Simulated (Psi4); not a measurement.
# A workflow on NH2 (SMILES [NH2]), part 2 of 3

Psi4 1.11. The steps go on from the part before.

## Step 4: The singlet cation: a structure relaxation at PBE/def2-SVPD (density fitting) (run 3)

File job.in:

```
memory 1600 mb

molecule molecule1 {
  1 1
  N
  H 1 r2
  H 1 r3 2 a3

  r2 = 1.040544
  r3 = 1.040545
  a3 = 102.37894
  symmetry c1
}

set {
  basis        def2-SVPD
  geom_maxiter 50
}

e = opt('pbe')
```

Started as:

```console
$ psi4 -i job.in -o job.out -n 1
```

job.out:

```text
Psi4 1.11 release

gradient() will perform analytic gradient computation.

   => Loading Basis Set <=

    Name: DEF2-SVPD
    Role: ORBITAL
    Keyword: BASIS

         ---------------------------------------------------------
                                   SCF
                              RKS Reference
                        1 Threads,   1525 MiB Core
         ---------------------------------------------------------

  ==> Geometry <==

    Molecular point group: c1
    Full point group: Cs

    Geometry (in Angstrom), charge = 1, multiplicity = 1:

       Center              X                  Y                   Z               Mass
    ------------   -----------------  -----------------  -----------------  -----------------
         N            0.063944326121     0.051431847014     0.000000000000    14.003074004430
         H            0.063944326121    -0.989112152986     0.000000000000     1.007825032230
         H           -0.952409190759     0.274500055756     0.000000000000     1.007825032230

  Running in c1 symmetry.

  Rotational constants: A =     22.49469  B =     12.72145  C =      8.12597 [cm^-1]
  Rotational constants: A = 674373.83816  B = 381379.59384  C = 243610.30966 [MHz]
  Nuclear repulsion =    7.446135603910214

  Charge       = 1
  Multiplicity = 1
  Electrons    = 8
  Nalpha       = 4
  Nbeta        = 4

  ==> Algorithm <==

  SCF Algorithm Type is DF.
  DIIS enabled.
  MOM disabled.
  Fractional occupation disabled.
  Guess Type is SAD.
  Energy threshold   = 1.00e-08
  Density threshold  = 1.00e-08
  Integral threshold = 1.00e-12

  ==> Primary Basis <==

  Basis Set: DEF2-SVPD
    Blend: DEF2-SVPD
    Number of shells: 16
    Number of basis functions: 36
    Number of Cartesian functions: 38
    Spherical Harmonics?: true
    Max angular momentum: 2

  ==> DFT Potential <==

   => LibXC <=

    Version 7.1.2

   => Composite Functional: PBE <=

    PBE GGA Exchange-Correlation Functional

    Deriv               =              1
    GGA                 =           TRUE
    Meta                =          FALSE

    Exchange Hybrid     =          FALSE
    MP2 Hybrid          =          FALSE

   => Exchange Functionals <=

    1.0000     XC_GGA_X_PBE

   => Correlation Functionals <=

    1.0000     XC_GGA_C_PBE

   => LibXC Density Thresholds  <==

    XC_GGA_C_PBE:  1.00E-12
    XC_GGA_X_PBE:  1.00E-15

   => Molecular Quadrature <=

    Radial Scheme          =       TREUTLER
    Pruning Scheme         =           NONE
    Nuclear Scheme         =       TREUTLER

    Blocking Scheme        =         OCTREE
    BS radius alpha        =              1
    Pruning alpha          =              1
    Radial Points          =             75
    Spherical Points       =            302
    Total Points           =          66287
    Total Blocks           =            553
    Max Points             =            256
    Max Functions          =             36
    Weights Tolerance      =       1.00E-15

   => Loading Basis Set <=

    Name: (DEF2-SVPD AUX)
    Role: JKFIT
    Keyword: DF_BASIS_SCF

  ==> Integral Setup <==

  DFHelper Memory: AOs need 0.001 GiB; user supplied 1.048 GiB.
  SCF_SUBTYPE=INCORE selected. In-core MEM_DF algorithm will be used.
  Using in-core AOs.

  ==> MemDFJK: Density-Fitted J/K Matrices <==

    J tasked:                   Yes
    K tasked:                    No
    wK tasked:                   No
    Memory [MiB]:              1073
    Algorithm:                 Core
    Schwarz Cutoff:           1E-12
    Mask sparsity (%):       0.0000
    Fitting Condition:        1E-10

   => Auxiliary Basis Set <=

  Basis Set: (DEF2-SVPD AUX)
    Blend: DEF2-UNIVERSAL-JKFIT
    Number of shells: 37
    Number of basis functions: 113
    Number of Cartesian functions: 133
    Spherical Harmonics?: true
    Max angular momentum: 4

  Cached 100.0% of DFT collocation blocks in 0.069 [GiB].

  Minimum eigenvalue in the overlap matrix is 3.0298233919E-03.
  Reciprocal condition number of the overlap matrix is 5.9310202594E-04.
    Using symmetric orthogonalization.

  ==> Pre-Iterations <==

  SCF Guess: Superposition of Atomic Densities via on-the-fly atomic UHF (no occupation information).

   -------------------------
    Irrep   Nso     Nmo
   -------------------------
     A         36      36
   -------------------------
    Total      36      36
   -------------------------

  ==> Iterations <==

                           Total Energy        Delta E     RMS |[F,P]|

   @DF-RKS iter SAD:   -55.39741810201246   -5.53974e+01   0.00000e+00
   @DF-RKS iter   1:   -55.28831148515572    1.09107e-01   2.81201e-03 DIIS/ADIIS
   @DF-RKS iter   2:   -55.28892974456368   -6.18259e-04   2.53865e-03 DIIS/ADIIS
   @DF-RKS iter   3:   -55.29293420561547   -4.00446e-03   4.58368e-04 DIIS/ADIIS
   @DF-RKS iter   4:   -55.29306353364963   -1.29328e-04   3.97908e-05 DIIS
   @DF-RKS iter   5:   -55.29306448046893   -9.46819e-07   5.91859e-07 DIIS
   @DF-RKS iter   6:   -55.29306448075866   -2.89731e-10   9.58706e-08 DIIS
   @DF-RKS iter   7:   -55.29306448076481   -6.15330e-12   1.89431e-09 DIIS
  Energy and wave function converged.

  ==> Post-Iterations <==

   Electrons on quadrature grid:
      Ntotal   =    8.0000000975 ; deviation = 9.748e-08

    Orbital Energies [Eh]
    ---------------------

    Doubly Occupied:

       1A    -14.550536     2A     -1.194899     3A     -0.839816
       4A     -0.697594

    Virtual:

[... 6 lines left out ...]
    Final Occupation by Irrep:
[... 9 lines left out ...]
    Nuclear Repulsion Energy =              7.4461356039102142
[... 1 line left out ...]
    Two-Electron Energy =                  30.1948530552605874
[... 1 line left out ...]
    Empirical Dispersion Energy =           0.0000000000000000
[... 1 line left out ...]
    Total Energy =                        -55.2930644807648122
[... 15 lines left out ...]
 Dipole Y            :          0.1122048           -0.6700764           -0.5578716
[... 72 lines left out ...]
    Weights Tolerance      =       1.00E-15
[... 41 lines left out ...]
	Measures of convergence in internal coordinates in au.
[... 6 lines left out ...]
	  Convergence Criteria     1.00e-06 *    3.00e-04 *             o    1.20e-03 *             o~
[... 118 lines left out ...]
                           Total Energy        Delta E     RMS |[F,P]|
[... 2 lines left out ...]
   @DF-RKS iter   1:   -55.29436144503629   -4.90038e-02   7.76365e-04 DIIS/ADIIS
[... 1 line left out ...]
   @DF-RKS iter   3:   -55.29474951442517   -4.01006e-04   1.04506e-04 DIIS/ADIIS
[... 1 line left out ...]
   @DF-RKS iter   5:   -55.29475662648387   -2.64810e-08   1.21126e-06 DIIS
[... 1 line left out ...]
   @DF-RKS iter   7:   -55.29475662767356   -4.46221e-12   7.34851e-09 DIIS
[... 7 lines left out ...]
    Final Occupation by Irrep:
[... 9 lines left out ...]
    Nuclear Repulsion Energy =              7.2326721188726300
[... 1 line left out ...]
    Two-Electron Energy =                  30.0495861547413483
[... 1 line left out ...]
    Empirical Dispersion Energy =           0.0000000000000000
[... 1 line left out ...]
    Total Energy =                        -55.2947566276735571
[... 15 lines left out ...]
 Dipole Y            :          0.1018670           -0.6269007           -0.5250337
[... 41 lines left out ...]
    Weights Tolerance      =       1.00E-15
[... 41 lines left out ...]
	Measures of convergence in internal coordinates in au.
[... 6 lines left out ...]
	  Convergence Criteria     1.00e-06 *    3.00e-04 *             o    1.20e-03 *             o
[... 87 lines left out ...]
                           Total Energy        Delta E     RMS |[F,P]|
[... 2 lines left out ...]
   @DF-RKS iter   1:   -55.29476028737115   -1.13254e-03   1.20738e-05 DIIS
[... 1 line left out ...]
   @DF-RKS iter   3:   -55.29476037342264   -3.67574e-08   2.96221e-06 DIIS
[... 1 line left out ...]
   @DF-RKS iter   5:   -55.29476038052492   -1.26185e-08   4.59915e-07 DIIS
[... 1 line left out ...]
   @DF-RKS iter   7:   -55.29476038083249   -5.68434e-13   1.87315e-09 DIIS
[... 7 lines left out ...]
    Final Occupation by Irrep:
[... 9 lines left out ...]
    Nuclear Repulsion Energy =              7.2254825544689778
[... 1 line left out ...]
    Two-Electron Energy =                  30.0437216548440347
[... 1 line left out ...]
    Empirical Dispersion Energy =           0.0000000000000000
[... 1 line left out ...]
    Total Energy =                        -55.2947603808324928
[... 15 lines left out ...]
 Dipole Y            :          0.1031560           -0.6307835           -0.5276275
[... 41 lines left out ...]
    Weights Tolerance      =       1.00E-15
[... 41 lines left out ...]
	Measures of convergence in internal coordinates in au.
[... 6 lines left out ...]
	  Convergence Criteria     1.00e-06 *    3.00e-04 *             o    1.20e-03 *             o
[... 87 lines left out ...]
                           Total Energy        Delta E     RMS |[F,P]|
[... 2 lines left out ...]
   @DF-RKS iter   1:   -55.19863402234574   -8.27571e-01   1.14175e-02 DIIS/ADIIS
[... 1 line left out ...]
   @DF-RKS iter   3:   -55.29244284103071   -1.82134e-01   1.77795e-03 DIIS/ADIIS
[... 1 line left out ...]
   @DF-RKS iter   5:   -55.28931073212002   -3.82200e-05   1.77994e-03 DIIS/ADIIS
[... 1 line left out ...]
   @DF-RKS iter   7:   -55.29474864786651   -1.05086e-05   8.10779e-05 DIIS
[... 1 line left out ...]
   @DF-RKS iter   9:   -55.29476066828648   -2.93027e-07   2.01927e-06 DIIS
[... 1 line left out ...]
   @DF-RKS iter  11:   -55.29476067644651   -2.10896e-10   4.74739e-08 DIIS
[... 1 line left out ...]
  Energy and wave function converged.
[... 1 line left out ...]
  ==> Post-Iterations <==

   Electrons on quadrature grid:
      Ntotal   =    8.0000001309 ; deviation = 1.309e-07

    Orbital Energies [Eh]
    ---------------------

    Doubly Occupied:

       1A    -14.547913     2A     -1.177464     3A     -0.833064
       4A     -0.687043

    Virtual:

       5A     -0.668216     6A     -0.281917     7A     -0.231321
       8A     -0.099010     9A     -0.095775    10A     -0.080836
      11A     -0.051693    12A     -0.039658    13A      0.055032
[... 7 lines of this table left out ...]
      35A      2.546479    36A      2.892417

    Final Occupation by Irrep:
              A
    DOCC [     4 ]
    NA   [     4 ]
    NB   [     4 ]

  @DF-RKS Final Energy:   -55.29476067645054

   => Energetics <=

    Nuclear Repulsion Energy =              7.2234652536820620
    One-Electron Energy =                 -85.4478821160192723
    Two-Electron Energy =                  30.0419807292572081
    DFT Exchange-Correlation Energy =      -7.1123245433705433
    Empirical Dispersion Energy =           0.0000000000000000
    VV10 Nonlocal Energy =                  0.0000000000000000
    Total Energy =                        -55.2947606764505437

Computation Completed

Properties will be evaluated at   0.000000,   0.000000,   0.000000 [a0]

Properties computed using the SCF density matrix

 Multipole Moments:

 ------------------------------------------------------------------------------------
     Multipole            Electronic (a.u.)      Nuclear  (a.u.)        Total (a.u.)
 ------------------------------------------------------------------------------------

 L = 1.  Multiply by 2.5417464519 to convert [e a0] to [Debye]
 Dipole X            :         -0.0000000            0.0000000           -0.0000000
 Dipole Y            :         -0.0000000            0.0000000           -0.0000000
 Dipole Z            :         -0.1727894            1.0539307            0.8811413
 Magnitude           :                                                    0.8811413

 ------------------------------------------------------------------------------------

	total time  =          1 seconds =       0.02 minutes

         ------------------------------------------------------------
                                   SCF GRAD
         ------------------------------------------------------------

  ==> Geometry <==

    Molecular point group: c1
    Full point group: C2v

    Geometry (in Angstrom), charge = 1, multiplicity = 1:

       Center              X                  Y                   Z               Mass
    ------------   -----------------  -----------------  -----------------  -----------------
         N            0.000000000000     0.000000000000    -0.080894658163    14.003074004430
         H            0.000000000000    -0.857088468923     0.561989359466     1.007825032230
         H            0.000000000000     0.857088468923     0.561989355687     1.007825032230

  Nuclear repulsion =    7.223465253682062

   => Molecular Quadrature <=

    Radial Scheme          =       TREUTLER
    Pruning Scheme         =           NONE
    Nuclear Scheme         =       TREUTLER

    Blocking Scheme        =         OCTREE
    BS radius alpha        =              1
    Pruning alpha          =              1
    Radial Points          =             75
    Spherical Points       =            302
    Total Points           =          66311
    Total Blocks           =            554
    Max Points             =            256
    Max Functions          =             36
    Weights Tolerance      =       1.00E-15

  -Total Gradient:
     Atom            X                  Y                   Z
    ------   -----------------  -----------------  -----------------
       1        0.000000000583     0.000000004695     0.000011957251
       2       -0.000000000164     0.000010211454    -0.000008597694
       3       -0.000000000419    -0.000010216149    -0.000008602870

	total time  =          0 seconds =       0.00 minutes

    			-----------------------------------------

    			 OPTKING 3.0: for geometry optimizations

    			        with contributions from

    			-----------------------------------------

	                            ===> Fragment 1 <==

	 Z (Atomic Numbers)          Masses                          Geom
	       7.000000            14.003074          0.00000000  0.00000000 -0.15286875
	       1.000000             1.007825          0.00000000 -1.61966247  1.06200597
	       1.000000             1.007825          0.00000000  1.61966247  1.06200597

	 - Coordinate -           - BOHR/RAD -       - ANG/DEG -
	 R(1,2)           =         2.024655           1.071401
	 R(1,3)           =         2.024655           1.071401
	 B(2,1,3)         =         1.854489         106.254415

	        --- Internal Coordinate Step in ANG or DEG, aJ/ANG or AJ/DEG ---
	-------------------------------------------------------------------------------
	           Coordinate      Previous         Force          Change          New
	           ----------      --------        ------          ------        ------
	               R(1,2)       1.07140        0.00010        0.00002       1.07142
	               R(1,3)       1.07140        0.00010        0.00002       1.07142
	             B(2,1,3)     106.25442        0.00000       -0.00014     106.25427
	-------------------------------------------------------------------------------

	                                 ==> Convergence Check <==

	Measures of convergence in internal coordinates in au.

	Criteria marked as inactive (o), active & met (*), and active & unmet ( ).

	----------------------------------------------------------------------------------------------
	   Step    Total Energy     Delta E     Max Force     RMS Force      Max Disp      RMS Disp
	----------------------------------------------------------------------------------------------
	  Convergence Criteria     1.00e-06 *    3.00e-04 *             o    1.20e-03 *             o
	----------------------------------------------------------------------------------------------
	     4     -55.29476068   -2.96e-07 *    1.23e-05 *    1.01e-05 o    3.36e-05 *    2.75e-05 o  ~
	----------------------------------------------------------------------------------------------

Next Geometry in Ang
	Fragment 1 (Ang)

	    N   0.0000000000  -0.0000000028  -0.0809024832
	    H   0.0000000000  -0.8571018906   0.5619932709
	    H   0.0000000000   0.8571018935   0.5619932693

    Final optimized geometry and variables:
    Molecular point group: c1
    Full point group: C2v

    Geometry (in Angstrom), charge = 1, multiplicity = 1:

    N
    H             1          r2
    H             1          r3      2          a3

    a3        =  106.2544151096
    r2        =    1.0714011871
    r3        =    1.0714011848

    Psi4 run time: 0:00:04.29

[set-up sections that repeat, and orbital energies of the middle runs, are left out above]
```

Standard output:

```text
Optimizer: Optimization complete!
```

Wall time 5.4 s (1 thread of Intel Xeon 6975P-C (Granite Rapids), shared host); peak memory 0.29 GiB.

The path in brief:

```csv
step,energy from the first frame kept (eV),largest force (eV/Å)
0,0.0000,1.2278
1,-0.0460,0.0763
2,-0.0461,0.0195
3,-0.0462,0.0007
```

After the run. Bond lengths: N1–H2 1.071 Å, N1–H3 1.071 Å. Angles: H2–N1–H3 106.3°.

## Step 5: The singlet anion: a single-point energy at PBE/def2-SVPD (density fitting) (run 4)

File job.in:

```
memory 1.6 GB

molecule mol {
  -1 1
  N      0.338441    -0.200811     0.166846
  H      0.123838     0.817313     0.156806
  H     -0.479696    -0.606162    -0.332229
  units angstrom
  symmetry c1
}

set {
  basis def2-SVPD
  reference rks
}

result, w = energy('pbe', return_wfn=True)
```

Started as:

```console
$ psi4 job.in job.out -n 1
```

job.out, shortened:

```text
[...]
  Running in c1 symmetry.
[...]
  Nuclear repulsion =    7.446136542270779
[...]
  Multiplicity = 1
[...]
  Nalpha       = 5
  Nbeta        = 5
[...]
    Number of basis functions: 36
[...]
   @DF-RKS iter   1:   -55.30375011721934    9.36681e-02   2.71373e-02 ADIIS/DIIS
[...]
   @DF-RKS iter   8:   -55.78437764808202   -1.78302e-08   2.07379e-07 DIIS
[...]
    Orbital Energies [Eh]
    ---------------------
    Doubly Occupied:
       1A    -13.641242     2A     -0.387554     3A     -0.076043
       4A      0.060266     5A      0.129913
[...]
  @DF-RKS Final Energy:   -55.78437764808202
   => Energetics <=
    Nuclear Repulsion Energy =              7.4461365422707795
    One-Electron Energy =                 -93.1148541074902312
    Two-Electron Energy =                  37.6035636744754171
    DFT Exchange-Correlation Energy =      -7.7192237573379865
    Empirical Dispersion Energy =           0.0000000000000000
    VV10 Nonlocal Energy =                  0.0000000000000000
    Total Energy =                        -55.7843776480820210
[...]
```

Wall time 1.8 s (1 thread of Intel Xeon 6975P-C (Granite Rapids), shared host); peak memory 0.27 GiB.

(Continued in part 3 of 3.)
